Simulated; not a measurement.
Born–Oppenheimer molecular dynamics of C2H7B (10 atoms, charge 0, multiplicity 1). It goes on from the last frame of an earlier run, with new velocities.

The calculation used RKS PBE-D4/6-31G*.

* ensemble: NVT, Nosé–Hoover chain
* time step: 0.5 fs
* steps asked: 250
* set temperature: 400 K
* thermostat: time constant 100 fs, chain length 3 (defaults)
* masses: H 3.016 u
* seed: 912391

First frame:

```xyz
10
Properties=species:S:1:pos:R:3
B 0.427 1.777 -0.678
H 0.409 2.761 -0.001
C 1.889 1.168 -1.039
H 2.043 1.949 -1.897
H 2.693 1.388 -0.319
H 2.239 0.189 -1.602
C -0.958 1.021 -1.038
H -0.754 0.087 -1.546
H -1.672 0.836 -0.271
H -1.474 1.691 -1.767
```

(1) What does the run give?

(2) What happens to the structure?

(3) How do temperature and energy run in time?

## Answers

(1) All steps were run.

```yaml
steps_done: 250
time_covered: 125 fs
mean_temperature_over_the_second_half: 420 K
spread_of_the_potential_energy_over_the_second_half: 8.8 meV per atom
mean_potential_energy_of_the_second_half_above_the_start: -14.0 meV per atom
```

The conserved energy stayed within 0.096 meV per atom of its start (net change -0.039 meV per atom), so the integration is sound. A run of 0.12 ps of so small a system gives no equilibrium averages.

(2) The same pairs are bonded in the first frame and the last. Pairs count as bonded within 1.25 times the sum of covalent radii (0.12 Å more for H–H). The details hang on the random start.

(3) 
```tsv
time (fs)	T (K)	potential energy less start (eV)	conserved less start (meV/atom)
0	400	0.000	0.00
6	434	-0.036	-0.02
12	677	-0.287	-0.04
18	588	-0.199	-0.03
24	416	-0.025	-0.02
30	489	-0.105	-0.02
36	521	-0.144	-0.02
42	465	-0.093	-0.03
48	500	-0.137	-0.02
54	557	-0.207	-0.03
60	424	-0.080	-0.04
66	317	0.022	-0.01
72	463	-0.138	-0.03
78	564	-0.256	-0.06
84	368	-0.066	-0.03
90	376	-0.084	-0.05
96	495	-0.220	-0.05
102	473	-0.214	-0.06
108	341	-0.090	-0.06
114	329	-0.089	-0.02
120	501	-0.283	-0.08
```

Run time: 5 min on 1 thread of Arm Neoverse V2, on a shared host, peak memory 0.1 GiB.
